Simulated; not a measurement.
Compare A (`COCSC`) with its isomer B (`COC(C)S`).

Calculated with an electronic-structure code (gas phase, PBE0-D4/def2-TZVP geometries, no zero-point term in ΔE). CCSD(T)/CBS is the MP2 limit (def2-TZVPP, def2-QZVPP) plus CCSD(T) − MP2 in def2-TZVPP, frozen cores. Functionals use def2-TZVPP. B3LYP here is the variant with VWN-RPA as its local correlation; programs differ in this. Each species was taken in one conformer, which may not be the lowest.

Question: Which is lower in electronic energy at CCSD(T)/CBS, and by how much? (An estimate is asked.)

Answer: The calculation gave: B, by 4.3 kcal/mol.

Question: Give E(B) − E(A) in kcal/mol with ωB97M-V, BLYP-D4, CCSD(T)/def2-TZVPP, MP2/def2-TZVPP, CCSD/def2-TZVPP, B2PLYP, B3LYP-D4. (Best estimate.)

Answer: The calculation gave: ωB97M-V -4.0, BLYP-D4 -3.0, CCSD(T)/def2-TZVPP -4.6, MP2/def2-TZVPP -4.5, CCSD/def2-TZVPP -4.6, B2PLYP -3.7, B3LYP-D4 -3.4. None reverses the order clearly.

Question: Does the order hold for the free energy at 298.15 K (harmonic terms from PBE0-D4)? (Best estimate.)

Answer: Computed: Yes: G(B) − G(A) = -4.8 kcal/mol, for one conformer each.

Largest T1 diagnostic: 0.011.

Leaving LDA and LC-ωPBE aside and taking each functional with its dispersion term where it has one, the values, not all of them listed here, spread over 1.4 kcal/mol, from B97M-V to revPBE-D4. LDA lies −2.0 kcal/mol from PBE without D4. At CCSD(T), def2-SVP lies −3.3 kcal/mol from the extrapolated value and def2-TZVPP −0.4 kcal/mol.

Wall-clock times of runs on species here (13 atoms): revPBE-D4/def2-TZVPP single point (2 runs), 2.3 s each; PBE0-D4/def2-TZVPP single point (2 runs), 3.3 to 3.5 s each; wB97M-V/def2-TZVPP single point (2 runs), 13 to 14 s each; CCSD(T)/def2-TZVPP single point (2 runs), 4.1 to 4.4 min each. They ran on 4 threads of Arm Neoverse V1 or Arm Neoverse V2 (where recorded). Some hosts were shared, and the program was a development build.
